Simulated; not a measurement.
`FCOCCCl` + NH₃ → `NCOCF` + `CCl`  (substitution at a C–C bond)

Computed with an electronic-structure code on PBE0-D4/def2-TZVP structures; ΔE is electronic, products minus reactants. CCSD(T)/CBS is the MP2 limit (def2-TZVPP, def2-QZVPP) plus CCSD(T) − MP2 in def2-TZVPP, frozen cores. This one scheme is used for every species. Functionals use def2-TZVPP. One conformer a species, not always the lowest.

```tsv
species	r2SCAN-D4 energy (Eh)
`FCOCCCl`	-753.14385
NH₃	-56.54866
`NCOCF`	-309.60705
`CCl`	-500.08028
```

Question: Work out ΔE.

Answer: ΔE = (-309.60705) + (-500.08028) − (-753.14385) − (-56.54866) = 0.00518 Eh = +0.14 eV. CCSD(T)/CBS gives +0.20 eV.

Largest T1 diagnostic among the species: 0.011.

In def2-TZVPP, CCSD(T) changes the Hartree–Fock value by +0.10 eV (the triples alone add +0.01 eV) and MP2 changes it by +0.13 eV. The D4 term adds +0.05 eV with B3LYP and +0.03 eV with PBE0; it sums over pairs of atoms, weighted by their polarisabilities, and B3LYP, whose exchange is more repulsive, gets the larger term.

B3LYP here is the variant with VWN-RPA as its local correlation; programs differ in this.

Wall-clock times of runs on species here (4 to 12 atoms): PBE0-D4/def2-TZVPP single point (4 runs), 0.46 to 2.1 s each; CCSD(T)/def2-TZVPP single point (4 runs), 1.6 s to 2.3 min each. They ran on 2 to 4 threads of various AMD EPYC and Intel Xeon processors (where recorded). Some hosts were shared with other jobs. The program was a development build.
